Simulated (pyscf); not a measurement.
Single points on ωB97X-D3(BJ)/def2-SVP structures (PySCF, gas phase).

Estimate the classical barrier height and the reaction energy of H₂N–Cr(=O)(=O)–OH -> O=Cr(=O)=O + ammonia (NH₃) at ωB97M-D3(BJ)/def2-TZVP. The step runs on the singlet surface, breaks Cr–N, H–O and forms H–N; take the reactant's lowest minimum found as zero.

ΔE‡ = 36.3 kcal/mol, ΔE = +53.9 kcal/mol. Zero-point energy shifts the barrier by -2.5 kcal/mol. It is an elimination, with an imaginary mode of 1827i cm⁻¹. On the product side the descent ends in an adduct with a Cr–N contact, 58.6 kcal/mol under the separated species and 39.6 kcal/mol under the saddle at ωB97X-D3(BJ)/def2-TZVP. At ωB97M-D3(BJ) the saddle lies under the separated products, which points to a path from their complex (located at ωB97X-D3(BJ) alone), and parting the products costs more than the saddle. What is counted as broken (Cr–N) persists as a longer contact in the product adduct; parting that adduct is a step of its own. This is the saddle that the search found; another between the same sides may lie lower.
